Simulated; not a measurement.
# C3H6FNO: molecular dynamics

Purpose: to follow the molecule's vibrations and see whether its bonds hold. The start is relaxed first. Runs: 197 steps of 0.5 fs under a Nosé-Hoover thermostat at 2000 K; 250 steps of 0.5 fs under a Langevin thermostat at 300 K. SMILES of the start: CC(N)(F)C=O.

Method: UKS PBE0/STO-3G.

### Step 1. The system as given

Bond lengths: C1–C2 1.528 Å, C2–N3 1.431 Å, C2–F4 1.318 Å, C2–C5 1.520 Å, C5–O6 1.248 Å, C1–H7 1.044 Å, C1–H8 1.102 Å, C1–H9 1.097 Å, N3–H10 1.039 Å, N3–H11 1.053 Å, C5–H12 1.095 Å. Angles (14 of 18 angles, heavy atoms first): C1–C2–N3 109.1°, C1–C2–F4 108.2°, C1–C2–C5 112.0°, N3–C2–F4 103.3°, N3–C2–C5 108.7°, F4–C2–C5 115.1°, C2–C5–O6 124.9°, C2–C1–H7 113.8°, C2–C1–H8 107.7°, C2–C1–H9 108.3°, C2–N3–H10 108.5°, C2–N3–H11 107.4°, C2–C5–H12 116.0°, O6–C5–H12 118.8°.

Structure file:

```xyz
12

C    -0.0046   -0.7575   -1.1144
C    -0.1073   -0.1183    0.2692
N     1.2102    0.1330    0.7678
F    -0.5800   -1.0204    1.1051
C    -0.8735    1.1941    0.2342
O    -1.7539    1.5291    1.0521
H     0.5060   -1.6680   -1.1217
H    -1.0285   -0.8961   -1.4970
H     0.4373   -0.0247   -1.8007
H     1.7003   -0.7770    0.8785
H     1.1153    0.4273    1.7744
H    -0.5443    1.9231   -0.5137
```

### Step 2. Preparing the start

input.yaml

```yaml
crystal:
  periodic: [false, false, false]
  atoms:
    - { symbol: C, position_ang: [-0.0046, -0.7575, -1.1144] }
    - { symbol: C, position_ang: [-0.1073, -0.1183, 0.2692] }
    - { symbol: "N", position_ang: [1.2102, 0.133, 0.7678] }
    - { symbol: F, position_ang: [-0.58, -1.0204, 1.1051] }
    - { symbol: C, position_ang: [-0.8735, 1.1941, 0.2342] }
    - { symbol: O, position_ang: [-1.7539, 1.5291, 1.0521] }
    - { symbol: H, position_ang: [0.506, -1.668, -1.1217] }
    - { symbol: H, position_ang: [-1.0285, -0.8961, -1.497] }
    - { symbol: H, position_ang: [0.4373, -0.0247, -1.8007] }
    - { symbol: H, position_ang: [1.7003, -0.777, 0.8785] }
    - { symbol: H, position_ang: [1.1153, 0.4273, 1.7744] }
    - { symbol: H, position_ang: [-0.5443, 1.9231, -0.5137] }
magnetization:
  spin_polarized: true
basis:
  gaussian: { orbitals: STO-3G }
hamiltonian:
  xc: pbe0
relax:
  f_tol: 0.02
  max_steps: 40
output:
  orbitals: {}
```

Started as:

```console
dft run input.yaml --threads 1 --pin off --max-ram 2048MiB --backend cpu --events-out ev --progress --plain --runs-dir out
```

What it wrote, cut to the lines that bear on the results:

```text
Warning: RAYON_NUM_THREADS=1 ignored (pool sized by the plan → 1); use --threads N
[...]
Functional definition: PBE0
[...]
560 factors; integrals over basis functions are off by at most 1.3e-5 eV
[...]
mean field -9325.64599151 eV, -342.7111690380 hartree, gradient 1.4e-5 eV, S^2 0.000000; 0 other end points of the search recorded, 0 dependent functions left out
[...]
reference -9325.64600739 eV, -342.7111696216 hartree; 24, 24 occupied and 12, 12 virtual orbitals, 560 factors
relax step   1: F+E_penalty+E_count = -9325.64599151 eV  Δ(F+E_penalty+E_count) = +0.000e0 eV  max|allowed force component| = 4.005e0 eV/Å  Δτ_max = 0.0000 Å  (28 SCF iters, accepted)
[...]
relax step   3: F+E_penalty+E_count = -9326.36610370 eV  Δ(F+E_penalty+E_count) = +3.996e-2 eV  max|allowed force component| = 2.059e0 eV/Å  Δτ_max = 0.1812 Å  (32 SCF iters, rejected (line search))
[...]
relax step   5: F+E_penalty+E_count = -9326.48214619 eV  Δ(F+E_penalty+E_count) = -8.849e-3 eV  max|allowed force component| = 1.920e-1 eV/Å  Δτ_max = 0.0840 Å  (31 SCF iters, accepted)
[...]
relax step   7: F+E_penalty+E_count = -9326.48841478 eV  Δ(F+E_penalty+E_count) = -5.605e-4 eV  max|allowed force component| = 3.186e-2 eV/Å  Δτ_max = 0.0095 Å  (31 SCF iters, accepted)
[...]
relax step   9: F+E_penalty+E_count = -9326.49040707 eV  Δ(F+E_penalty+E_count) = -1.323e-3 eV  max|allowed force component| = 1.489e-1 eV/Å  Δτ_max = 0.0875 Å  (31 SCF iters, accepted)
[...]
relax step  10: F+E_penalty+E_count = -9326.49122325 eV  Δ(F+E_penalty+E_count) = -8.162e-4 eV  max|allowed force component| = 1.229e-1 eV/Å  Δτ_max = 0.0323 Å  (32 SCF iters, accepted)
[...]
relax step  11: F+E_penalty+E_count = -9326.48562258 eV  Δ(F+E_penalty+E_count) = +5.601e-3 eV  max|allowed force component| = 7.077e-1 eV/Å  Δτ_max = 0.1245 Å  (30 SCF iters, rejected (line search))
[...]
560 factors; integrals over basis functions are off by at most 1.5e-5 eV
```

### Step 3. The output, continued: start relaxed

The log, continued, cut to the lines that bear on the results:

```text
mean field -9326.49216808 eV, -342.7422654533 hartree, gradient 2.2e-5 eV, S^2 0.000000; 0 other end points of the search recorded, 0 dependent functions left out
[...]
reference -9326.49218408 eV, -342.7422660416 hartree; 24, 24 occupied and 12, 12 virtual orbitals, 560 factors
relax step  12: F+E_penalty+E_count = -9326.49216808 eV  Δ(F+E_penalty+E_count) = -9.448e-4 eV  max|allowed force component| = 3.750e-2 eV/Å  Δτ_max = 0.0623 Å  (31 SCF iters, accepted)
[...]
relax step  18: F+E_penalty+E_count = -9326.49271413 eV  Δ(F+E_penalty+E_count) = -5.545e-5 eV  max|allowed force component| = 2.069e-2 eV/Å  Δτ_max = 0.0092 Å  (27 SCF iters, accepted)
[...]
relax step  19: F+E_penalty+E_count = -9326.49273013 eV  Δ(F+E_penalty+E_count) = -1.600e-5 eV  max|allowed force component| = 5.505e-3 eV/Å  Δτ_max = 0.0024 Å  (25 SCF iters, accepted)
[...]
Atom 2 at     1.303592     0.173596     0.742727 Å, force    -0.001169     0.001083    -0.001555 eV/Å
Atom 3 at    -0.752579    -1.026151     1.190593 Å, force     0.000617     0.000264    -0.000244 eV/Å
Atom 4 at    -0.886100     1.238644     0.274602 Å, force    -0.001092     0.005505    -0.005091 eV/Å
Atom 5 at    -1.974494     1.444318     0.837642 Å, force     0.001205     0.000165    -0.000011 eV/Å
Atom 6 at     0.538444    -1.671100    -1.126865 Å, force     0.000072     0.001554    -0.000969 eV/Å
Atom 7 at    -1.071522    -0.983713    -1.476873 Å, force    -0.000510    -0.000434     0.000460 eV/Å
Atom 8 at     0.404030    -0.029262    -1.814714 Å, force    -0.000185    -0.000129    -0.000362 eV/Å
Atom 9 at     1.792679    -0.761849     0.781885 Å, force    -0.000005    -0.002056     0.000466 eV/Å
Atom 10 at     1.225766     0.436600     1.763053 Å, force    -0.000036     0.000061     0.001088 eV/Å
Atom 11 at    -0.336637     2.016329    -0.321488 Å, force    -0.001873    -0.004727     0.003877 eV/Å
Dipole moment:     0.247524    -0.198418    -0.077470 e Å
```

Wall time 85 s (1 thread of Arm Neoverse V1, shared host); peak memory 0.17 GiB.

Step by step:

| step | energy from step 1 (eV) | largest force component (eV/Å) |
| --- | --- | --- |
| 1 | 0.0000 | 4.0045 |
| 2 | -0.7601 | 1.6973 |
| 3x | -0.7201 | 2.0588 |
| 4 | -0.8273 | 0.8637 |
| 5 | -0.8362 | 0.1920 |
| 6 | -0.8419 | 0.0797 |
| 7 | -0.8424 | 0.0319 |
| 8 | -0.8431 | 0.0446 |
| 9 | -0.8444 | 0.1489 |
| 10 | -0.8452 | 0.1229 |
| 11x | -0.8396 | 0.7077 |
| 12 | -0.8462 | 0.0375 |
| 13x | -0.8455 | 0.0800 |
| 14 | -0.8465 | 0.0137 |
| 15 | -0.8466 | 0.0494 |
| 16 | -0.8466 | 0.0465 |
| 17 | -0.8467 | 0.0431 |
| 18 | -0.8467 | 0.0207 |
| 19 | -0.8467 | 0.0055 |

Step 1 is the start. 3 steps were tried and not accepted (marked x).

After: Bond lengths: C1–C2 1.562 Å, C2–N3 1.510 Å, C2–F4 1.402 Å, C2–C5 1.587 Å, C5–O6 1.243 Å, C1–H7 1.098 Å, C1–H8 1.097 Å, C1–H9 1.097 Å, N3–H10 1.056 Å, N3–H11 1.057 Å, C5–H12 1.123 Å. Angles (14 of 18 angles, heavy atoms first): C1–C2–N3 108.3°, C1–C2–F4 110.4°, C1–C2–C5 109.4°, N3–C2–F4 112.5°, N3–C2–C5 106.4°, F4–C2–C5 109.7°, C2–C5–O6 124.3°, C2–C1–H7 110.0°, C2–C1–H8 110.2°, C2–C1–H9 109.6°, C2–N3–H10 104.9°, C2–N3–H11 105.0°, C2–C5–H12 112.1°, O6–C5–H12 123.7°.

### Step 4. Run 1

197 steps of 0.5 fs under a Nosé-Hoover thermostat at 2000 K, from the relaxed start.

input.yaml

```yaml
crystal:
  periodic: [false, false, false]
  atoms:
    - { symbol: C, position_ang: [-0.057769, -0.749065, -1.128134] }
    - { symbol: C, position_ang: [-0.108409, -0.143746, 0.311371] }
    - { symbol: "N", position_ang: [1.303592, 0.173596, 0.742727] }
    - { symbol: F, position_ang: [-0.752579, -1.026151, 1.190593] }
    - { symbol: C, position_ang: [-0.8861, 1.238644, 0.274602] }
    - { symbol: O, position_ang: [-1.974494, 1.444318, 0.837642] }
    - { symbol: H, position_ang: [0.538444, -1.6711, -1.126865] }
    - { symbol: H, position_ang: [-1.071522, -0.983713, -1.476873] }
    - { symbol: H, position_ang: [0.40403, -0.029262, -1.814714] }
    - { symbol: H, position_ang: [1.792679, -0.761849, 0.781885] }
    - { symbol: H, position_ang: [1.225766, 0.4366, 1.763053] }
    - { symbol: H, position_ang: [-0.336637, 2.016329, -0.321488] }
magnetization:
  spin_polarized: true
basis:
  gaussian: { orbitals: STO-3G }
hamiltonian:
  xc: pbe0
md:
  timestep: 0.5
  n_steps: 197
  ensemble: nvt_nose_hoover
  temperature: 2000.0
  initial_velocities: maxwell_boltzmann
  seed: 555899
  nose_hoover: { tau: 100.0, chain_length: 3 }
```

Started as:

```console
dft run input.yaml --threads 1 --pin off --max-ram 2048MiB --backend cpu --events-out ev --progress --plain --runs-dir out
```

What it wrote, cut to the lines that bear on the results:

```text
Warning: RAYON_NUM_THREADS=1 ignored (pool sized by the plan → 1); use --threads N
[...]
[... 1 set-up line as earlier in the session ...]
[...]
560 factors; integrals over basis functions are off by at most 9.2e-6 eV
[...]
mean field -9326.49274132 eV, -342.7422865198 hartree, gradient 2.4e-5 eV, S^2 0.000000; 0 other end points of the search recorded, 0 dependent functions left out
[...]
reference -9326.49275716 eV, -342.7422871019 hartree; 24, 24 occupied and 12, 12 virtual orbitals, 560 factors
md step     0: t =     0.00 fs  T =  2000.0 K  F+E_penalty+E_count = -9326.49274132 eV  E_kin = 2.585200 eV  conserved = -9323.90754135 eV  (29 SCF iters)
[...]
md step    24: t =    12.00 fs  T =   611.2 K  F+E_penalty+E_count = -9324.66657593 eV  E_kin = 0.789983 eV  conserved = -9323.88398498 eV  (33 SCF iters)
[...]
md step    48: t =    24.00 fs  T =   977.5 K  F+E_penalty+E_count = -9325.12652218 eV  E_kin = 1.263544 eV  conserved = -9323.89364345 eV  (33 SCF iters)
[...]
md step    72: t =    36.00 fs  T =   818.7 K  F+E_penalty+E_count = -9324.87535302 eV  E_kin = 1.058269 eV  conserved = -9323.89023747 eV  (33 SCF iters)
[...]
md step    95: t =    47.50 fs  T =  1174.2 K  F+E_penalty+E_count = -9325.27642737 eV  E_kin = 1.517715 eV  conserved = -9323.89514874 eV  (33 SCF iters)
md step    96: t =    48.00 fs  T =  1146.3 K  F+E_penalty+E_count = -9325.23398742 eV  E_kin = 1.481673 eV  conserved = -9323.89259601 eV  (32 SCF iters)
```

### Step 5. The log goes on: dynamics from the start

Output, continued, cut to the lines that bear on the results:

```text
md step    97: t =    48.50 fs  T =  1116.9 K  F+E_penalty+E_count = -9325.19110498 eV  E_kin = 1.443743 eV  conserved = -9323.89142869 eV  (32 SCF iters)
[...]
md step   122: t =    61.00 fs  T =  1068.6 K  F+E_penalty+E_count = -9325.02484951 eV  E_kin = 1.381261 eV  conserved = -9323.88979367 eV  (33 SCF iters)
[...]
md step   147: t =    73.50 fs  T =   996.9 K  F+E_penalty+E_count = -9324.79799622 eV  E_kin = 1.288574 eV  conserved = -9323.88705197 eV  (33 SCF iters)
[...]
md step   172: t =    86.00 fs  T =  1758.0 K  F+E_penalty+E_count = -9325.63231688 eV  E_kin = 2.272340 eV  conserved = -9323.90164808 eV  (32 SCF iters)
[...]
md step   196: t =    98.00 fs  T =   869.6 K  F+E_penalty+E_count = -9324.32072753 eV  E_kin = 1.124104 eV  conserved = -9323.87920756 eV  (33 SCF iters)
[...]
Atom 2 at     1.381439     0.220718     0.737034 Å, force    -1.945618     0.496324     4.095753 eV/Å
Atom 3 at    -0.890494    -0.911251     1.050997 Å, force     0.440374    -0.702572     0.416431 eV/Å
Atom 4 at    -1.072200     1.343822     0.219164 Å, force     2.380531    -2.125068    -0.818325 eV/Å
Atom 5 at    -1.875871     1.413198     1.154401 Å, force    -0.160866     0.354715    -0.284425 eV/Å
Atom 6 at     0.673330    -1.858620    -0.986901 Å, force     1.981735    -3.161443     0.755985 eV/Å
Atom 7 at    -0.904806    -1.237645    -1.363867 Å, force    -0.446651    -0.785305    -1.228248 eV/Å
Atom 8 at     0.555510    -0.461857    -1.918075 Å, force     1.729911     2.531061    -3.102088 eV/Å
Atom 9 at     1.731912    -0.633283     1.502010 Å, force    -1.770939     2.730559    -2.418261 eV/Å
Atom 10 at     1.047217     1.088176     1.501529 Å, force     1.518843    -3.192795    -2.185129 eV/Å
Atom 11 at    -0.831150     2.164148    -0.549837 Å, force    -0.285912    -0.638758     0.579786 eV/Å
Dipole moment:     0.030264    -0.020109    -0.080427 e Å
```

It took 13 min on 1 thread of Arm Neoverse V1, shared host; peak memory 0.21 GiB.

### Step 6. Frames and traces

One step in 15; energies are changes from step 0:

| time (fs) | T (K) | potential energy change (meV/atom) | conserved energy change (meV/atom) |
| --- | --- | --- | --- |
| 0.0 | 2000 | 0.0 | 0.00 |
| 7.5 | 692 | 143.6 | 2.53 |
| 15.0 | 1150 | 92.9 | 0.43 |
| 22.5 | 588 | 156.5 | 2.06 |
| 30.0 | 1091 | 103.1 | 0.89 |
| 37.5 | 830 | 133.9 | 1.24 |
| 45.0 | 1064 | 111.9 | 1.21 |
| 52.5 | 1105 | 112.2 | 1.36 |
| 60.0 | 953 | 134.1 | 1.51 |
| 67.5 | 1343 | 98.3 | 1.22 |
| 75.0 | 1186 | 122.0 | 1.68 |
| 82.5 | 1403 | 106.7 | 1.08 |
| 90.0 | 1250 | 131.7 | 1.41 |
| 97.5 | 973 | 169.3 | 2.11 |
| 98.5 | 868 | 181.4 | 2.25 |

time (fs), T (K) and a bar:
```
      0.0       2000 ##############################
      4.5       1216 ##############
      8.5       1001 ##########
     13.0        504 
     17.0        657 ###
     21.5        800 ######
     25.5       1187 ##############
     30.0       1091 ############
     34.5        969 #########
     38.5        937 #########
     43.0        888 ########
     47.0       1178 ##############
     51.5       1025 ##########
     55.5       1105 ############
     60.0        953 #########
     64.0       1027 ##########
     68.5        999 ##########
     73.0       1124 ############
     77.0       1582 ######################
     81.5       1552 #####################
     85.5       1666 #######################
     90.0       1250 ###############
     94.0        825 ######
     98.5        868 #######
```

### Step 7. Frames from the trajectory

Positions (Å) and forces (eV/Å):

```xyz
12
time_fs=12.5 T=499 dE=1.9734
C    -0.058   -0.695   -1.074   -1.483   -0.212   -1.663
C    -0.132   -0.088    0.360   -0.423   -1.254    0.503
N     1.338    0.114    0.751    1.137   -3.876    2.717
F    -0.671   -1.180    1.228    0.413    3.086   -1.592
C    -0.981    1.366    0.169    1.568   -5.168    2.149
O    -1.997    1.533    0.804   -2.529    1.295    1.430
H     0.593   -1.649   -0.911   -1.858    1.400   -1.232
H    -1.188   -0.800   -1.549    3.726   -0.439    1.522
H     0.494    0.036   -1.753   -0.552   -1.118    0.879
H     1.734   -0.995    0.511   -1.113    3.907    0.908
H     1.320   -0.004    1.915   -0.135    0.556   -3.353
H    -0.643    1.916   -0.660    1.250    1.823   -2.267
12
time_fs=24.5 T=1157 dE=1.1292
C    -0.063   -0.642   -1.047   -1.137   -3.037   -3.909
C    -0.130   -0.149    0.409    1.485    0.975   -1.728
N     1.319    0.052    0.796    0.386    1.585   -0.251
F    -0.584   -1.151    1.184   -2.238   -1.413    1.953
C    -1.026    1.218    0.166   -2.383    0.460    3.789
O    -2.055    1.674    0.788    2.745   -1.768   -1.433
H     0.324   -1.724   -1.197    0.213    1.981    1.046
H    -1.126   -0.850   -1.491    1.938    1.520    0.786
H     0.573    0.039   -1.698   -1.187   -0.787    0.764
H     1.855   -0.739    0.342   -0.320    0.146    0.557
H     1.418   -0.049    1.844   -0.201   -0.230   -0.393
H    -0.609    1.771   -0.668    0.699    0.568   -1.182
12
time_fs=37.0 T=790 dE=1.6572
C    -0.097   -0.670   -1.160    3.742    1.725    3.823
C    -0.076   -0.201    0.348   -1.997   -0.050    1.255
N     1.330    0.145    0.823   -2.633    3.315   -1.852
F    -0.610   -1.162    1.222    0.230   -0.262   -0.298
C    -1.042    1.099    0.294    1.097    3.212   -3.157
O    -2.031    1.740    0.748    1.138   -2.260    0.851
H     0.345   -1.615   -1.142    0.434   -2.469   -0.814
H    -1.034   -0.537   -1.480   -4.826   -0.430   -2.015
H     0.514    0.033   -1.674    1.014    0.635   -0.881
H     1.845   -0.608    0.449    2.464   -2.806   -1.887
H     1.236   -0.174    1.759   -0.024   -0.489    3.787
H    -0.564    1.575   -0.670   -0.640   -0.121    1.187
12
time_fs=49.0 T=1096 dE=1.3322
C    -0.094   -0.688   -1.205   -1.681    0.033    3.189
C    -0.178   -0.243    0.363    1.927    1.258   -0.677
N     1.292    0.252    0.838    0.645   -2.579    0.044
F    -0.652   -1.205    1.261   -0.133    0.666   -0.969
C    -0.968    1.214    0.227    3.198   -0.923   -3.064
O    -1.950    1.645    0.789   -1.853    0.657    1.461
H     0.222   -1.655   -1.393    1.220   -3.083    0.393
H    -1.022   -0.658   -1.717   -1.942    0.428   -0.131
H     0.525   -0.107   -1.784    2.320    2.524   -1.155
H     2.029   -0.536    0.430   -2.277    1.882    1.222
H     1.337    0.031    1.941   -0.449    0.172   -2.361
H    -0.429    1.788   -0.696   -0.975   -1.035    2.047
12
time_fs=61.5 T=1141 dE=1.3781
C    -0.090   -0.744   -1.144   -0.970   -0.471    0.178
C    -0.143   -0.177    0.319   -2.377   -1.965   -0.383
N     1.137    0.301    0.781    4.312   -1.321    2.293
F    -0.696   -1.186    1.226    0.291    2.161   -1.357
C    -0.868    1.247    0.147   -0.724    0.260    2.153
O    -1.858    1.516    0.869    0.352    0.538   -1.036
H     0.281   -1.840   -1.147   -0.563    2.041   -0.252
H    -1.204   -0.666   -1.576    3.349   -0.199    0.623
H     0.671   -0.010   -1.538   -1.053   -1.213   -1.004
H     1.919   -0.464    0.484   -1.960    1.788    1.354
H     1.084    0.300    1.913    0.343   -0.284   -3.004
H    -0.225    2.042   -0.425   -0.999   -1.335    0.434
12
time_fs=74.0 T=924 dE=1.8010
C    -0.037   -0.804   -1.082    0.399   -3.250   -5.655
C    -0.200   -0.178    0.259    3.785    1.511   -0.487
N     1.145    0.342    0.755   -1.684    2.510   -4.256
F    -0.741   -1.045    1.116   -1.619   -2.190    2.142
C    -0.814    1.165    0.256   -5.067    1.127    1.438
O    -1.832    1.455    0.944    1.023    0.166   -0.542
H     0.386   -1.903   -0.908   -1.204    2.624   -0.647
H    -1.061   -0.859   -1.608    1.379   -0.501    1.201
H     0.598   -0.337   -1.975   -0.942   -0.489    3.109
H     1.707   -0.427    0.865    3.799   -4.875    0.021
H     0.924    0.511    1.681   -0.949    1.627    5.063
H    -0.305    1.829   -0.397    1.078    1.740   -1.386
12
time_fs=86.0 T=1758 dE=0.8604
C     0.003   -0.988   -1.222    3.101    2.323    3.338
C    -0.062   -0.140    0.215   -3.175   -0.900    0.618
N     1.280    0.333    0.780   -0.121   -1.752   -1.048
F    -0.854   -0.989    1.091    1.601    0.703   -0.567
C    -0.946    1.241    0.265    0.711   -2.472    0.247
O    -1.863    1.447    1.060   -0.926   -0.286    0.764
H     0.504   -1.940   -1.002    0.287    0.078    0.015
H    -0.943   -1.240   -1.623   -1.717    0.373   -0.745
H     0.671   -0.341   -1.818   -0.555   -0.601   -0.695
H     1.715   -0.561    1.163    0.080    0.433   -0.100
H     1.080    0.893    1.646   -0.404   -0.012    0.205
H    -0.575    2.003   -0.361    1.117    2.114   -2.031
12
time_fs=98.5 T=868 dE=2.1767
C     0.135   -1.014   -1.183   -4.714    2.225    4.617
C    -0.096   -0.184    0.195    1.273    2.268   -0.429
N     1.381    0.221    0.737   -1.946    0.496    4.096
F    -0.890   -0.911    1.051    0.440   -0.703    0.416
C    -1.072    1.344    0.219    2.381   -2.125   -0.818
O    -1.876    1.413    1.154   -0.161    0.355   -0.284
H     0.673   -1.859   -0.987    1.982   -3.161    0.756
H    -0.905   -1.238   -1.364   -0.447   -0.785   -1.228
H     0.555   -0.462   -1.918    1.730    2.531   -3.102
H     1.732   -0.633    1.502   -1.771    2.731   -2.418
H     1.047    1.088    1.502    1.519   -3.193   -2.185
H    -0.831    2.164   -0.550   -0.286   -0.639    0.580
```

Reading of run 1. Against a set 2000 K the second half averages 1196 K with a spread of 218 K; 121 meV/atom has gone into potential energy, and a thermostat that acts over some 100 fs has not made it up in 98 fs. The conserved energy strays from its start by at most 2.70 meV/atom, 2.3 % of the mean kinetic energy, fair for a step of 0.5 fs. The bonding pattern survives the run.

### Step 8. Run 2

250 steps of 0.5 fs under a Langevin thermostat at 300 K, from the relaxed start.

input.yaml, as its differences from that of step 4:

```diff
@@ -23,7 +23,7 @@
   timestep: 0.5
-  n_steps: 197
-  ensemble: nvt_nose_hoover
-  temperature: 2000.0
+  n_steps: 250
+  ensemble: nvt_langevin
+  temperature: 300.0
   initial_velocities: maxwell_boltzmann
-  seed: 555899
-  nose_hoover: { tau: 100.0, chain_length: 3 }
+  seed: 468694
+  friction: 0.01
```

Started as:

```console
dft run input.yaml --threads 1 --pin off --max-ram 2048MiB --backend cpu --events-out ev --progress --plain --runs-dir out
```

What it wrote, cut to the lines that bear on the results:

```text
Warning: RAYON_NUM_THREADS=1 ignored (pool sized by the plan → 1); use --threads N
[...]
[... 1 set-up line as earlier in the session ...]
[...]
560 factors; integrals over basis functions are off by at most 9.2e-6 eV
[...]
mean field -9326.49274132 eV, -342.7422865198 hartree, gradient 2.4e-5 eV, S^2 0.000000; 0 other end points of the search recorded, 0 dependent functions left out
[...]
reference -9326.49275716 eV, -342.7422871019 hartree; 24, 24 occupied and 12, 12 virtual orbitals, 560 factors
md step     0: t =     0.00 fs  T =   275.0 K  F+E_penalty+E_count = -9326.49274132 eV  E_kin = 0.426558 eV  (29 SCF iters)
[...]
md step    30: t =    15.00 fs  T =   162.2 K  F+E_penalty+E_count = -9326.34533915 eV  E_kin = 0.251603 eV  (33 SCF iters)
[...]
md step    60: t =    30.00 fs  T =   176.1 K  F+E_penalty+E_count = -9326.32492393 eV  E_kin = 0.273222 eV  (30 SCF iters)
[...]
md step    90: t =    45.00 fs  T =   188.6 K  F+E_penalty+E_count = -9326.26915640 eV  E_kin = 0.292610 eV  (33 SCF iters)
[...]
md step   120: t =    60.00 fs  T =   207.3 K  F+E_penalty+E_count = -9326.23338439 eV  E_kin = 0.321609 eV  (32 SCF iters)
md step   121: t =    60.50 fs  T =   219.8 K  F+E_penalty+E_count = -9326.25714342 eV  E_kin = 0.340913 eV  (32 SCF iters)
md step   122: t =    61.00 fs  T =   228.9 K  F+E_penalty+E_count = -9326.27536968 eV  E_kin = 0.355069 eV  (33 SCF iters)
```

[end of part 1 of 2]
